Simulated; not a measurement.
Input:

Input:
```yaml
crystal:
  periodic: [false, false, false]
  atoms:
    - {symbol: N, position_ang: [-0.00000000, -0.00000000, -0.63622826]}
    - {symbol: N, position_ang: [0.00000000, 0.00000000, 0.63622826]}
basis:
  gaussian:
    orbitals: def2-TZVP
hamiltonian:
  xc: b3lyp
  dispersion: d3bj
magnetization: {spin_polarized: true, initial_magnetization: 2}
phonons: {temperatures: {t_min: 298.15, t_max: 298.15, t_step: 100}}
```

Question: What final total energy does it print?

Answer: -109.33636 Eh (B3LYP-D3(BJ)/def2-TZVP). This is an excited triplet state of N₂ (unrestricted, ⟨S²⟩ = 2.005), not the singlet ground state. The basis has 62 functions.
